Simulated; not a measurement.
Cl₄Si, triplet, at the geometry of the source list (a higher spin typed on purpose: for a closed-shell molecule this is an excited state).

Here is a job for the program.
Input:
```yaml
crystal:
  periodic: [false, false, false]
  atoms:
    - {symbol: Cl, position_ang: [-1.18100000, -1.20450000, -1.10200000]}
    - {symbol: Si, position_ang: [0.00000000, 0.00000000, 0.00000000]}
    - {symbol: Cl, position_ang: [-0.78700000, 1.85430000, 0.04460000]}
    - {symbol: Cl, position_ang: [0.12880000, -0.72030000, 1.87740000]}
    - {symbol: Cl, position_ang: [1.83920000, 0.07050000, -0.82000000]}
basis:
  gaussian:
    orbitals: def2-SVP
magnetization: {spin_polarized: true, initial_magnetization: 2}
correlation: {method: mp2, electrons: outside_noble_gas}
```

Problem. Estimate the total energy that MP2/def2-SVP returns for this input.

Solution. -2126.7528 Eh

Problem. Predict the SCF-reference <S^2> from MP2/def2-SVP.

Solution. 2.011

Problem. What MP2 correlation energy does MP2/def2-SVP give?

Solution. -0.6041 Eh

Problem. Give the number of basis functions at the level MP2/def2-SVP.

Solution. 90
